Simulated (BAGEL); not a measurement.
**MgNH2 (SMILES [NH2][Mg]): ROHF/6-31G(d) (density fitting with qzvpp-jkfit, spherical functions)**

What is the vertical doublet–quartet gap of MgNH2 at ROHF/6-31G* (density fitting with qzvpp-jkfit, spherical functions)? 

The results are computed with BAGEL 1.2.2.

**1. Starting point**

MgNH2: 4 atoms, total charge 0, spin state doublet. SMILES: `[NH2][Mg]`. The shape is that of a PBE0-D4/def2-TZVP optimisation.

Bond lengths: N1–Mg2 1.898 Å, N1–H3 1.010 Å, N1–H4 1.010 Å. Angles: Mg2–N1–H3 126.3°, Mg2–N1–H4 126.3°, H3–N1–H4 107.4°.

**2. The energy at ROHF/6-31G(d) (density fitting with qzvpp-jkfit, spherical functions)**

input.json

```json
{ "bagel": [

{
  "title": "molecule",
  "basis": "6-31gs.json",
  "df_basis": "qzvpp-jkfit",
  "angstrom": true,
  "geometry": [
    { "atom": "N", "xyz": [   -0.135800,   -0.005100,   -0.096000 ] },
    { "atom": "Mg", "xyz": [    1.484600,   -0.114400,    0.885900 ] },
    { "atom": "H", "xyz": [   -0.988500,   -0.510500,    0.099100 ] },
    { "atom": "H", "xyz": [   -0.304600,    0.569700,   -0.909400 ] }
  ]
},
{
  "title": "rohf",
  "nopen": 1
},
{
  "title": "print",
  "file": "orbitals.molden",
  "orbitals": true
}

]}
```

The basis set 6-31G* is read from a file made from the Basis Set Exchange's data (not shown).

Command:

```
BAGEL_NUM_THREADS=1 BAGEL input.json > input.out
```

What it wrote:

```text
* using 1 threads per process

  ===============================================================
  ===============================================================

  *** Geometry ***

  { "atom" : "N", "xyz" : [     -0.256625,     -0.009638,     -0.181414 ] },
  { "atom" : "Mg", "xyz" : [      2.805487,     -0.216185,      1.674108 ] },
  { "atom" : "H", "xyz" : [     -1.867994,     -0.964705,      0.187272 ] },
  { "atom" : "H", "xyz" : [     -0.575611,      1.076577,     -1.718517 ] },

  Number of auxiliary basis functions:      225

  Since a DF basis is specified, we compute 2- and 3-index integrals:
    o Being stored without compression. Storage requirement is 0.002 GB

  Number of basis functions:       36
  Number of electrons      :       21

    * METHOD: MOLECULE                             0.11

  *** Open-shell HF ***

  === Nuclear Repulsion ===
    35.9180226696

      * DIIS with orbital gradients will be used.

  === ROHF iteration (6-31gs.json) ===
      0       -254.99232183          0.08302444           0.02
      1       -255.09968280          0.06136514           0.02
      2       -255.15317182          0.04176002           0.02
      3       -255.19497754          0.00241113           0.02
      4       -255.19608785          0.00078100           0.02
      5       -255.19627040          0.00014428           0.02
      6       -255.19628701          0.00003291           0.02
      7       -255.19628833          0.00000901           0.02
      8       -255.19628825          0.00000356           0.03
      9       -255.19628826          0.00000105           0.02
     10       -255.19628826          0.00000033           0.02
     11       -255.19628826          0.00000006           0.03
     12       -255.19628826          0.00000002           0.02
     13       -255.19628826          0.00000000           0.03
    * SCF iteration converged.

    * S^2 (ROHF) is 0.7500

    * Permanent dipole moment:
           (   -0.203655,     0.013416,    -0.123770) a.u.

    * METHOD: ROHF                                 0.45

    * METHOD: PRINT                                0.01

  ===============================================================
```

Run time: 1 s. Hardware: 1 thread of Intel Xeon at 2.50GHz (Skylake/Cascade Lake), shared host.

**3. The quartet at the same level**

job.json

```json
{ "bagel" : [

{
  "title" : "molecule",
  "basis" : "6-31gs.json",
  "df_basis" : "qzvpp-jkfit",
  "angstrom" : true,
  "geometry" : [
    { "atom" : "N", "xyz" : [      -0.135800,      -0.005100,      -0.096000 ] },
    { "atom" : "Mg", "xyz" : [       1.484600,      -0.114400,       0.885900 ] },
    { "atom" : "H", "xyz" : [      -0.988500,      -0.510500,       0.099100 ] },
    { "atom" : "H", "xyz" : [      -0.304600,       0.569700,      -0.909400 ] }
  ]
},

{ "title" : "rohf", "nopen" : 3 },

{ "title" : "print", "file" : "orbitals.molden", "orbitals" : true }

]}
```

The basis set 6-31G* is read from a file made from the Basis Set Exchange's data (not shown).

Command:

```
BAGEL_NUM_THREADS=1 BAGEL job.json > job.out
```

What it wrote:

```text
* using 1 threads per process

  ===============================================================
  ===============================================================

  *** Geometry ***

  { "atom" : "N", "xyz" : [     -0.256625,     -0.009638,     -0.181414 ] },
  { "atom" : "Mg", "xyz" : [      2.805487,     -0.216185,      1.674108 ] },
  { "atom" : "H", "xyz" : [     -1.867994,     -0.964705,      0.187272 ] },
  { "atom" : "H", "xyz" : [     -0.575611,      1.076577,     -1.718517 ] },

  Number of auxiliary basis functions:      225

  Since a DF basis is specified, we compute 2- and 3-index integrals:
    o Being stored without compression. Storage requirement is 0.002 GB

  Number of basis functions:       36
  Number of electrons      :       21

    * METHOD: MOLECULE                             0.09

  *** Open-shell HF ***

  === Nuclear Repulsion ===
    35.9180226696

      * DIIS with orbital gradients will be used.

  === ROHF iteration (6-31gs.json) ===
      0       -254.98616977          0.03272731           0.02
      1       -255.03439936          0.01512598           0.02
      2       -255.04436166          0.00647179           0.02
      3       -255.04672298          0.00177086           0.02
      4       -255.04767903          0.00045105           0.02
      5       -255.04775714          0.00010106           0.02
      6       -255.04774731          0.00003383           0.02
      7       -255.04774642          0.00001077           0.02
      8       -255.04774567          0.00001138           0.02
      9       -255.04774556          0.00000926           0.02
     10       -255.04774544          0.00000287           0.01
     11       -255.04774543          0.00000188           0.01
     12       -255.04774542          0.00000208           0.02
     13       -255.04774543          0.00000140           0.02
     14       -255.04774542          0.00000053           0.02
     15       -255.04774541          0.00000022           0.02
     16       -255.04774542          0.00000015           0.02
     17       -255.04774542          0.00000008           0.02
     18       -255.04774542          0.00000002           0.02
     19       -255.04774542          0.00000001           0.02
    * SCF iteration converged.

    * S^2 (ROHF) is 3.7500

    * Permanent dipole moment:
           (    0.767546,    -0.052095,     0.464760) a.u.

    * METHOD: ROHF                                 0.45

    * METHOD: PRINT                                0.00

  ===============================================================
```

It took 1 s on 1 thread of Intel Xeon at 2.50GHz (Skylake/Cascade Lake), shared host.

**4. What came out**

Level: ROHF/6-31G* (density fitting with qzvpp-jkfit, spherical functions).

| quantity | value |
| --- | --- |
| doublet: total energy | -255.19629 Eh |
| doublet: dipole moment | 0.61 D |
| doublet: ⟨S²⟩ | 0.750 |
| quartet: total energy | -255.04775 Eh |
| quartet: dipole moment | 2.28 D |
| quartet: ⟨S²⟩ | 3.750 |
| vertical energy of the quartet above the doublet | 4.042 eV |

What this shows: At this shape the quartet lies 4.04 eV (390 kJ/mol) above the doublet.
